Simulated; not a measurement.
How the work function of the (111) face of grey tin (α-Sn) moves with the method

No measured value is used here.

```csv
level (code),value (eV)
LDA,4.86
PBEsol,4.66
r²SCAN,4.75
HSE06,4.72
```

Computed faces are unreconstructed and hypothetical: the cut leaves each outermost atom with one bond and three broken ones, whereas the usual, more stable (111) cut breaks only one bond per surface atom. The HSE06 slab has 6 atomic layers and the others 12, so the small difference between HSE06 and r²SCAN may come from thickness. HSE06: exact exchange on metals is sensitive to the k mesh and can open a false gap. Values are at the level's own equilibrium cell; HSE06 at the r²SCAN cell. The program's density-functional and Hartree–Fock values are scalar-relativistic unless marked +SOC, with PAW data made under PBE.

The program is an electronic-structure code.
